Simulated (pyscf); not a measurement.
Single points on ωB97X-D3(BJ)/def2-SVP structures (PySCF, gas phase).

Question: For `[NH2][GaH][OH]` + `[H][H]` → `[OH][GaH2]` + `[NH3]`, a four-centre exchange (singlet surface; Ga–N, H–H broken, Ga–H, H–N formed), PBE/def2-TZVP gives ΔE‡ = 0.86 eV and ΔE = +0.20 eV (zero: the separated reactants). In which direction and how far do PBE0-D3(BJ)/def2-TZVP, M06-2X/def2-TZVP, ωB97M-D3(BJ)/def2-TZVP move these?

Answer: PBE0-D3(BJ): ΔE‡ = 0.89 eV, ΔE = +0.21 eV; M06-2X: ΔE‡ = 1.06 eV, ΔE = +0.42 eV; ωB97M-D3(BJ): ΔE‡ = 1.05 eV, ΔE = +0.20 eV. PBE's barrier lies under all of them, by 0.03 to 0.20 eV. Its reaction energy matches one of them and lies within 0.22 eV of the others. On the product side the descent ends in an adduct with a Ga–N contact (not fully relaxed), 1.01 eV under the separated species and 1.77 eV under the saddle at ωB97X-D3(BJ)/def2-TZVP. What is counted as broken (Ga–N) persists as a longer contact in the product adduct; parting that adduct is a step of its own. At the saddle there is also a short Ga–H contact that neither side keeps. One saddle was located; it need not be the lowest between these sides. Elements up to Kr have no core potential and no relativistic terms here.
